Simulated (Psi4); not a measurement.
# doublet [F2H2P2]+ at 3 levels

Wanted: a comparison of 3 runs (U-revPBE/6-311+G**, UPBE/6-311+G**, UTPSS/6-311+G**) of doublet [F2H2P2]+. 

The results are computed with Psi4 1.11.

### Step 1. Starting point

[F2H2P2]+: 6 atoms, total charge +1, spin state doublet. As SMILES of the parent species, `FP(F)P`. The shape comes from GFN2-xTB, which is rough for such elements, and wasn't checked as a minimum. That shape belongs to the parent species and isn't relaxed for this state.

Bond lengths: F1–P2 1.622 Å, P2–F3 1.622 Å, P2–P4 2.193 Å, P4–H5 1.398 Å, P4–H6 1.398 Å. Angles: F1–P2–F3 94.4°, F1–P2–P4 97.5°, F3–P2–P4 97.4°, P2–P4–H5 90.0°, P2–P4–H6 90.0°, H5–P4–H6 92.4°.

### Step 2. Energy and forces at U-revPBE/6-311+G(d,p) (run 1)

The input, run.py:

```python
import psi4

psi4.set_memory(1600000000)
psi4.set_num_threads(1)
psi4.core.set_output_file('run.log', False)

mol = psi4.geometry("""
1 2
F
P 1 1.621716
F 2 1.621936 1 94.44795
P 2 2.193341 1 97.49853 3 -98.10531
H 4 1.398206 2 89.96082 1 -87.3378
H 4 1.397938 5 92.44332 2 89.95818
symmetry c1
""")

psi4.set_options({
    'basis': '6-311+G**',
    'reference': 'uks',
    'puream': True,
    'e_convergence': 1e-09,
    'd_convergence': 1e-08,
    'scf_type': 'pk',
    'dft_radial_points': 99,
    'dft_spherical_points': 590,
    'maxiter': 200,
})

result, w = psi4.gradient('revpbe', molecule=mol, return_wfn=True)
psi4.oeprop(w, 'LOWDIN_CHARGES', 'QUADRUPOLE', 'MULLIKEN_CHARGES')
print('gradient / Eh bohr^-1')
print(result.np.round(6))
print(f'energy = {w.energy():.10f} Eh')
```

On the command line:

```console
$ python run.py
```

run.log:

```text
gradient() will perform analytic gradient computation.

   => Loading Basis Set <=

    Name: 6-311+G**
    Role: ORBITAL
    Keyword: BASIS

         ---------------------------------------------------------
                                   SCF
                              UKS Reference
                        1 Threads,   1525 MiB Core
         ---------------------------------------------------------

  ==> Geometry <==

    Molecular point group: c1
    Full point group: C1

[... 139 lines left out ...]
   @UKS iter SAD:  -883.22683813979711   -8.83227e+02   0.00000e+00
[... 8 lines left out ...]
   @UKS iter   9:  -883.16165616663204   -3.46781e-07   3.65070e-06 DIIS
[... 16 lines left out ...]
   @S^2 Observed:                7.564941461E-01
[... 55 lines left out ...]
    Empirical Dispersion Energy =           0.0000000000000000
[... 146 lines left out ...]
 Dipole Z            :         -1.4356730            2.6027086            1.1670355
[... 19 lines left out ...]
   Total alpha = 25.00000, Total beta = 24.00000, Total charge =  1.00000

  Lowdin Charges: (a.u.)
   Center  Symbol    Alpha    Beta     Spin     Total
       1     F     4.71084  4.63833  0.07251 -0.34918
       2     P     7.12792  6.73216  0.39576  1.13991
       3     F     4.71087  4.63842  0.07246 -0.34929
       4     P     7.44006  6.98147  0.45858  0.57847
       5     H     0.50523  0.50481  0.00042 -0.01004
       6     H     0.50507  0.50480  0.00027 -0.00987

  Total alpha = 25.00000, Total beta = 24.00000, Total charge =  1.00000
```

On the terminal:

```text
gradient / Eh bohr^-1
[[-0.011817 -0.014748 -0.012366]
 [ 0.003991  0.044918  0.041649]
 [-0.011643 -0.01353  -0.013658]
 [ 0.007626 -0.000742 -0.000239]
 [ 0.005999 -0.018028  0.002714]
 [ 0.005852  0.002035 -0.018178]]
energy = -883.1616562499 Eh
```

Wall time 24 s (1 thread of Intel Xeon 6975P-C (Granite Rapids), shared host); peak memory 0.69 GiB.

### Step 3. Energy and gradient at UPBE/6-311+G(d,p) (run 2)

The input, calc.py:

```python
import psi4

psi4.set_memory(1600000000)
psi4.set_num_threads(1)
psi4.core.set_output_file('psi4.out', False)

m = psi4.geometry("""
1 2
F      3.04844949    -2.25196773     0.33691927
P      0.39315752    -1.21445139     1.46153308
F     -1.25857650    -3.55260953     0.36649348
P     -0.45015166     1.49740008    -1.55743668
H      0.94981414     3.34370030    -0.28754073
H     -2.68269300     2.17792826    -0.31996843
units au
symmetry c1
""")

psi4.set_options({
    'basis': '6-311+G**',
    'reference': 'uks',
    'puream': True,
    'e_convergence': 1e-09,
    'd_convergence': 1e-08,
    'scf_type': 'pk',
    'dft_radial_points': 99,
    'dft_spherical_points': 590,
    'maxiter': 200,
})

e, wfn = psi4.gradient('pbe', molecule=m, return_wfn=True)
print('gradient / Eh bohr^-1')
print(e.np.round(6))
print(f'energy = {wfn.energy():.10f} Eh')
```

On the command line:

```console
$ python calc.py
```

psi4.out:

```text
gradient() will perform analytic gradient computation.

   => Loading Basis Set <=

    Name: 6-311+G**
    Role: ORBITAL
    Keyword: BASIS

         ---------------------------------------------------------
                                   SCF
                              UKS Reference
                        1 Threads,   1525 MiB Core
         ---------------------------------------------------------

  ==> Geometry <==

    Molecular point group: c1
    Full point group: C1

[... 140 lines left out ...]
   @UKS iter   1:  -882.74262832652892    1.88008e-01   5.71204e-03 DIIS/ADIIS
[... 7 lines left out ...]
   @UKS iter   9:  -882.85703963081232   -3.32394e-07   2.64731e-06 DIIS
[... 15 lines left out ...]
   @S^2 Expected:                7.500000000E-01
[... 54 lines left out ...]
    Two-Electron Energy =                 626.6546480538079322
[... 122 lines left out ...]
    Weights Tolerance      =       1.00E-15
[... 1 line left out ...]
  -Total Gradient:
     Atom            X                  Y                   Z
    ------   -----------------  -----------------  -----------------
       1        0.005504628912    -0.010982056792    -0.020975555290
       2       -0.014608821446     0.049066099638     0.039202375549
       3        0.001158441586    -0.012380483168    -0.020788933566
       4        0.000400301382    -0.002391506053     0.004787939784
       5       -0.009792039035    -0.016080996497    -0.001124720618
       6        0.017359089954    -0.007332362359    -0.001157632858

	total time  =          5 seconds =       0.08 minutes
```

The script printed:

```text
gradient / Eh bohr^-1
[[ 0.005505 -0.010982 -0.020976]
 [-0.014609  0.049066  0.039202]
 [ 0.001158 -0.01238  -0.020789]
 [ 0.0004   -0.002392  0.004788]
 [-0.009792 -0.016081 -0.001125]
 [ 0.017359 -0.007332 -0.001158]]
energy = -882.8570396819 Eh
```

It took 25 s on 1 thread of Intel Xeon 6975P-C (Granite Rapids), shared host; peak memory 0.69 GiB.

### Step 4. A single-point energy at UTPSS/6-311+G(d,p) (run 3)

The input, f2h2p2.xyz:

```xyz
6
F2H2P2
F      1.613170    -1.191690     0.178290
P      0.208050    -0.642660     0.773410
F     -0.666010    -1.879960     0.193940
P     -0.238210     0.792390    -0.824160
H      0.502620     1.769410    -0.152160
H     -1.419620     1.152510    -0.169320
```

The input, f2h2p2_ase.py:

```python
import numpy as np
from ase.calculators.psi4 import Psi4
from ase.io import read

a = read('f2h2p2.xyz')
calc = Psi4(atoms=a, method='tpss', basis='6-311+G**', memory='1600MB', num_threads=1, charge=1, multiplicity=2, label='f2h2p2', reference='uks')
calc.psi4.set_options({'puream': True, 'e_convergence': 1e-09, 'd_convergence': 1e-08, 'scf_type': 'pk', 'dft_radial_points': 99, 'dft_spherical_points': 590, 'maxiter': 200})
a.calc = calc

print(f'energy: {a.get_potential_energy():.6f} eV')
```

On the command line:

```console
$ python f2h2p2_ase.py
```

f2h2p2.dat:

```text
=> Loading Basis Set <=

    Name: 6-311+G**
    Role: ORBITAL
    Keyword: BASIS

         ---------------------------------------------------------
                                   SCF
                              UKS Reference
                        1 Threads,   1525 MiB Core
         ---------------------------------------------------------

  ==> Geometry <==

    Molecular point group: c1
    Full point group: C1

    Geometry (in Angstrom), charge = 1, multiplicity = 2:

[... 138 lines left out ...]
   @UKS iter   1:  -883.30541168639945    1.54751e-01   5.68868e-03 ADIIS/DIIS
[... 6 lines left out ...]
   @UKS iter   8:  -883.41763632710649   -2.07157e-06   8.48102e-06 DIIS
[... 6 lines left out ...]
  Energy and wave function converged.
[... 58 lines left out ...]
  @UKS Final Energy:  -883.41763691104518
[... 9 lines left out ...]
    Total Energy =                       -883.4176369110451787
[... 18 lines left out ...]
 ------------------------------------------------------------------------------------
     Multipole            Electronic (a.u.)      Nuclear  (a.u.)        Total (a.u.)
 ------------------------------------------------------------------------------------

 L = 1.  Multiply by 2.5417464519 to convert [e a0] to [Debye]
 Dipole X            :          0.8779936           -1.4323339           -0.5543402
 Dipole Y            :         -2.7606610            4.5768882            1.8162272
 Dipole Z            :          0.7401026           -0.5118189            0.2282836
 Magnitude           :                                                    1.9126129

 ------------------------------------------------------------------------------------

	total time  =         42 seconds =       0.70 minutes
```

Standard output:

```text
energy: -24039.018339 eV
```

Run time: 44 s. Hardware: 1 thread of Intel Xeon 6975P-C (Granite Rapids), shared host; peak memory 0.7 GiB.

### Step 5. Overview of the runs

| run | level | task | energy (Eh) | HOMO energy (eV) | LUMO energy (eV) | ⟨S²⟩ | wall time |
| --- | --- | --- | --- | --- | --- | --- | --- |
| 1 | U-revPBE/6-311+G** | gradient | -883.161656 | -13.71 | -12.59 | 0.756 | 24 s |
| 2 | UPBE/6-311+G** | gradient | -882.857040 | -13.74 | -12.66 | 0.756 | 25 s |
| 3 | UTPSS/6-311+G** | energy | -883.417637 | -13.92 | -12.60 | 0.759 | 44 s |

### Step 6. What came out

| quantity | value |
| --- | --- |
| run 3: total energy | -883.41764 Eh |
| run 3: HOMO energy (highest over α and β) | -13.92 eV |
| run 3: LUMO energy (lowest over α and β) | -12.60 eV |
| run 3: ⟨S²⟩ | 0.759 |

Totals of different functionals can't be ranked against each other. All runs together took 92 s, the longest 44 s.
